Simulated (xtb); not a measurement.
C$_{3}$H$_{7}$Cl, triplet, geometry from GFN2-xTB of the parent state (a higher spin typed on purpose: for a closed-shell molecule this is an excited state).

xtb was given this input:
```
$ xtb mol.xyz --gfn 0 --chrg 0 --uhf 2 --json

# file mol.xyz
11

C      0.89556841    -0.62693231     0.00894819
C      2.36249557    -0.21115776     0.02829502
C     -0.00837571     0.59425323     0.00182904
H      0.67244806    -1.23599530     0.88678452
H      0.69409767    -1.23025825    -0.87803793
H      3.00106085    -1.09029661     0.03327060
Cl    -1.72614612     0.10884623    -0.02082132
H      2.60373276     0.38459165    -0.84900501
H      2.58209192     0.37885692     0.91510288
H      0.13553048     1.19997169     0.89678449
H      0.15739271     1.20576508    -0.88537060
```

Task: What total energy does GFN0-xTB run with xtb 6.7.1 give?

Result: -14.3139 Eh

Task: Estimate the partial charges in atom order that GFN0-xTB returns for this input.

Result: C1 -0.11, C2 -0.39, C3 -0.06, H4 0.10, H5 0.10, H6 0.13, Cl7 -0.24, H8 0.13, H9 0.13, H10 0.09, H11 0.09
